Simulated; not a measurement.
The input, for the program:

```yaml
crystal:
  periodic: [false, false, false]
  atoms:
    - {symbol: In, position_ang: [0.000000, 0.035046, -0.035997]}
    - {symbol: H, position_ang: [0.000000, -3.814197, -0.561875]}
    - {symbol: H, position_ang: [0.384545, -0.089028, 2.331207]}
    - {symbol: H, position_ang: [-0.384545, -0.089028, 2.331207]}
basis:
  gaussian: {orbitals: def2-SVP}
correlation: {method: fic_mrcisd_q, electrons: valence, active_space: {window: {electrons: 4, orbitals: 4}}}
accuracy: high
magnetization: {spin_polarized: true, initial_magnetization: 2}
```

```sh
$ dft run in.yaml --threads 1 --pin off --events-out ev --progress --plain --max-ram 2393MiB
```

Q: One thing in this input was set wrong on purpose, beside settings that are merely unusual. What is the gravest fault, and what does the program do?

A: Active space on unrestricted orbitals. How the run ends: refused.
```
Error: invalid value for `correlation.active_space`: it starts from restricted Hartree–Fock orbitals; set hamiltonian.xc: hf without magnetization.spin_polarized
```

Timing: the run behind this (4 atoms in its input) lasted 0.06 s of wall time on one thread of AMD EPYC. The host was shared, and the program was a development build.
